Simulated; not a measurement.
Ideal-gas functions of C3H3F3, SMILES `F/C=C/C(F)F` at 600 K and 1 bar, from a frequency run at PBE0-D4/def2-TZVP.

Molar mass 96.05 g/mol, point group C1 (symmetry number 1), electronic degeneracy 1, moments of inertia 59.261, 268.211, 309.898 u Å². Harmonic wavenumbers (cm⁻¹, unscaled): 102, 193, 218, 404, 461, 555, 736, 873, 965, 975, 1094, 1179, 1205, 1275, 1342, 1381, 1408, 1769, 3065, 3219, 3233.

Use S(trans) = R[1.5 ln M + 2.5 ln T − 1.1517]; rotational temperatures θ = 24.2544 K / I; S(rot) = R[ln(√π/σ · √(T³/θAθBθC)) + 1.5]; for each mode x = 1.438777 ν̃/T, S = R[x/(eˣ − 1) − ln(1 − e⁻ˣ)] and H = RT x/(eˣ − 1); 1 cm⁻¹ = 0.0119627 kJ/mol; R = 8.31446 J/(mol·K).

Task: By hand: the entropy, in J/(mol·K).

Result: Translation 180.3. Rotation: θ = 0.4093, 0.0904, 0.0783 K, giving 121.3. Vibration, mode by mode: 20.04, 14.79, 13.80, 8.90, 7.89, 6.53, 4.59, 3.54, 2.98, 2.92, 2.33, 1.99, 1.89, 1.65, 1.46, 1.35, 1.28, 0.63, 0.04, 0.03, 0.03, in all 98.7. Electronic 0.0. Sum 400.3 J/(mol·K).

Task: By hand: H − E and G − E in kJ/mol, counted from the electronic energy.

Result: Zero-point energy ½ × 25652 × 0.0119627 = 153.4; thermal vibration 31.8; translation, rotation and pV give 4 RT = 20.0. H − E = 205.2 kJ/mol, and G − E = 205.2 − 600 × 400.3/1000 = -35.0 kJ/mol.

Vibration gives 25 % of the entropy, 20.0 J/(mol·K) of it from the mode under 150 cm⁻¹: soft modes count most, and the harmonic formula is weakest for them. The sum counts one conformer and one mirror image; others add a mixing term.

Wall-clock times of runs on this molecule (9 atoms): PBE0-D4/def2-TZVP relaxation, 17 s; PBE0-D4/def2-TZVP vibrational analysis, 81 s. They ran on 4 threads of Arm Neoverse V2. The hosts were shared, so the times are rough. The program was a development build.
